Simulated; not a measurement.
## Energy profile

The step: CH₂O₂ ([O][CH][OH]) + CH₄O ([CH3][OH]) → CH₂O₂ ([O][CH][OH]) + CH₄O ([CH3][OH]); bonds formed: H1–O7, O5–H6; bonds broken: H1–O2, H6–O7 (atoms numbered as in the saddle structure below).

H1  (-0.618, -0.652, -0.224)
O2  (0.087, -1.763, -0.328)
C3  (1.168, -1.346, -0.819)
H4  (1.954, -2.087, -1.019)
O5  (1.415, -0.144, -1.096)
H6  (0.292, 0.457, -0.750)
O7  (-0.762, 0.462, -0.344)
C8  (-0.859, 1.134, 0.906)
H9  (-0.768, 2.207, 0.737)
H10  (-1.835, 0.924, 1.344)
H11  (-0.074, 0.808, 1.594)
(Å)

Electronic energies by CCSD(T) at an estimated basis limit (MP2 extrapolated from triple and quadruple zeta, plus CCSD(T) − MP2 in triple zeta), on PBE0-D4/def2-TZVP structures; C$_{2}$H$_{6}$O$_{3}$, closed shell; no counterpoise correction. Program: an electronic-structure code. Basis: def2-TZVPP and def2-QZVPP. Cores are frozen in the correlated methods. Extrapolation: Hartree–Fock as exp(−7.88 √X), correlation as X^−2.97.

Problem. Give the profile in kcal/mol, counted from the separated reactants. (Judge from chemistry; the value comes from the calculation.)

Solution. By the calculation:
```json
{"point": "separated: CH$_{2}$O$_{2}$ (linked as [O][CH][OH]; H1, O2, C3, H4, O5; singlet) + CH$_{4}$O (linked as [CH3][OH]; H6, O7, C8, H9, H10, H11; singlet)", "kcal/mol": "0.00"}
{"point": "start structure", "kcal/mol": "-11.15"}
{"point": "saddle", "kcal/mol": "2.19"}
{"point": "end structure", "kcal/mol": "-11.15"}
{"point": "separated: CH$_{4}$O (linked as [CH3][OH]; H1, O7, C8, H9, H10, H11; singlet) + CH$_{2}$O$_{2}$ (linked as [O][CH][OH]; O2, C3, H4, O5, H6; singlet)", "kcal/mol": "0.00"}
```

No T1 diagnostic of these runs exceeds 0.017.

For scale, one of the runs: CCSD(T)/def2-TZVPP, 239 basis functions, launched by `dft run in.yaml --threads 4 --pin off --events-out ev --progress --plain --max-ram 9574MiB`. The run took 2.4 min on 4 CPU threads of a Oxide Virtual Turin-like (shared host), with 5 GiB of host memory at its peak.
